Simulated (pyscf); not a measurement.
Thermochemistry of product channels of HO–Hf(F)(F)–F on the singlet surface, in eV, from ωB97M-D3(BJ)/def2-TZVP energies (ideal gas, 1 atm, RRHO with modes under 100 cm⁻¹ raised to 100, one conformer, R ln 2 for rigid chiral ones). Single points on ωB97X-D3(BJ)/def2-SVP structures (PySCF, gas phase).

```
products                                ΔE  ΔH(298 K)  ΔG(298 K)  ΔG(600 K)
----------------------------------  ------  ---------  ---------  ---------
HO–Hf–F [singlet] + fluorine (F–F)  +11.78     +11.75     +11.29        [?]
O=Hf(F)–F + hydrogen fluoride (HF)     [?]      +4.24      +3.80      +3.36
```

**Question.** Fill in the missing entries.

**Answer.** 
- HO–Hf–F [singlet] + fluorine (F–F), ΔG(600 K): +10.84
- O=Hf(F)–F + hydrogen fluoride (HF), ΔE: +4.29

These are energies of the channels, which say nothing of barriers. Elements past Kr carry the def2 core potentials, without spin-orbit coupling.
